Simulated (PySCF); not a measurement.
Ligands exchanged one at a time, C F-H. Gas-phase values, no solvent. Strings in code marks are SMILES.

The four lowest singlet excitations (Tamm–Dancoff). All values below come from PySCF with PBE-D3(BJ)/def2-TZVP // B3LYP-D3(BJ)/def2-TZVP. Excitations are Tamm–Dancoff values on a coarser integration grid. The basis has no diffuse functions, so Rydberg states are missing or too high.

| state | energy (eV) | wavelength (nm) | oscillator strength |
|---|---|---|---|
| S1 | 9.16 | 135 | 0.081 |
| S2 | 9.51 | 130 | 0.000 |
| S3 | 10.22 | 121 | 0.014 |
| S4 | 10.44 | 119 | 0.011 |

Identify which member gives these states.
(A) `FC(F)F`
(B) `CF`
(C) `FCF`
(D) `FC(F)(F)F`

C, `FCF`
